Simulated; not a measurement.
Species: C2H (charge 0, doublet). It need not be the lowest isomer of its formula. 
Coordinates optimised at B3LYP-D3(BJ)/def2-TZVP:
```xyz
3

H      0.0000     0.0000    -1.5362
C      0.0000     0.0000    -0.4720
C      0.0000     0.0000     0.7280
```
Charge 0, spin multiplicity 2.

Computed values are from the program. Valence correlation only, unless marked. UHF or UKS for open shells. Spin-orbit coupling is left out. Non-relativistic. Basis-set limits of correlation are two-point, X^-3; Hartree-Fock from the larger set.

```yaml
atomisation energy De: 1100.6 kJ/mol at CCSD(T)/CBS(def2-TZVPPD,def2-QZVPPD)
vertical electron affinity (to the singlet; negative means unbound): 2.88 eV at CCSD(T)/CBS(def2-TZVPPD,def2-QZVPPD)
total_energy: -76.4983 Eh at CCSD(T)/CBS(def2-TZVPPD,def2-QZVPPD)
dipole_moment: 0.75 D at CCSD(T)/aug-cc-pVDZ
```

The UHF reference is spin-contaminated (<S^2> 0.36 over the pure value in the largest basis). The T1 diagnostic of CCSD in the largest basis is 0.062, which is high, so the coupled-cluster rows are less sure than usual.
